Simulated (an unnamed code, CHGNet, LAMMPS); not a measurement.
## How well does each level of theory give the cohesive energy of hcp Mg?

Reference value: 1.51 eV/atom (measured, 0 K, copied from a table, unchecked, 0 K, 1 atm; zero-point vibration energy not added; as tabulated in Kittel's textbook).

Q: What do Finnis–Sinclair EAM Mg_mm.eam.fs, CHGNet-r²SCAN, PBE, r²SCAN, HSE06 give, and how far is each from the reference?

A: 
```
level (code)                               value (eV/atom)  cell (Å³/atom)  difference (eV/atom)
-----------------------------------------  ---------------  --------------  --------------------
Finnis–Sinclair EAM Mg_mm.eam.fs (LAMMPS)             1.53           22.76                 +0.02
CHGNet-r²SCAN                                         2.24           22.47                 +0.73
PBE (unnamed code)                                          1.50           22.95                 -0.01
r²SCAN (unnamed code)                                       1.71           22.57                 +0.20
HSE06 (unnamed code)                                        1.52           22.88                 +0.01
```

Leaving aside CHGNet-r²SCAN (doubt noted below): Any of these levels can be the nearest once the reference is moved by up to 0.20 eV/atom (a margin picked here for doubts on the reference and the settings, and for temperature and zero-point motion) and values within 0.03 eV/atom count as equal. Within 0.5 eV/atom: Finnis–Sinclair EAM Mg_mm.eam.fs, PBE, r²SCAN, HSE06.

The free Mg atom is closed-shell, with no magnetic moment; spin–orbit coupling is left out. The reference isn't brought to a static lattice, while the calculations are for one, so the differences are not the levels' errors alone.  CHGNet-r²SCAN: free atoms can lie outside what these potentials were trained on. Each level is taken at its own relaxed cell. Cutoffs and k meshes differ between the levels. The unnamed code's density-functional and Hartree–Fock values are scalar-relativistic unless marked +SOC, with PAW data made under PBE.

Empirical potentials (Finnis–Sinclair EAM Mg_mm.eam.fs) are fitted to chosen data: where that held the value shown, agreement is built in, and what lay outside the fit can be far off. Machine-learned potentials (CHGNet-r²SCAN) are trained on DFT data: a solid inside that data is no test of them.

Differences are worked out from the printed values.

The unnamed code is a program for electronic structure.
